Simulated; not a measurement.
A run for the program: R-PBE/def2-TZVPP on CH5N (SMILES CN).

Input:
```yaml
crystal:
  periodic: [false, false, false]
  atoms:
    - {symbol: C, position_ang: [-0.70005941, 0.06748855, 0.07138632]}
    - {symbol: N, position_ang: [0.73676782, -0.04891745, -0.17489838]}
    - {symbol: H, position_ang: [-1.23298531, -0.63141399, -0.57539667]}
    - {symbol: H, position_ang: [-1.03026206, 1.07211150, -0.19787553]}
    - {symbol: H, position_ang: [-1.01405252, -0.12459213, 1.10674035]}
    - {symbol: H, position_ang: [1.06624263, -0.97835319, 0.05638950]}
    - {symbol: H, position_ang: [1.25403900, 0.59973865, 0.40611308]}
basis:
  gaussian:
    orbitals: def2-TZVPP
hamiltonian:
  xc: {name: PBE}
accuracy: high
relax: {f_tol: 0.0005, max_steps: 60}
scf: {lower_state_search: off}
output: {forces: true}
```

**Question.** What total energy does the run end on?

**Answer.** -95.7674 hartree.

**Question.** How many basis functions does it have, and what does it roughly cost on one machine?

**Answer.** 132 functions; very roughly 40 core-seconds.
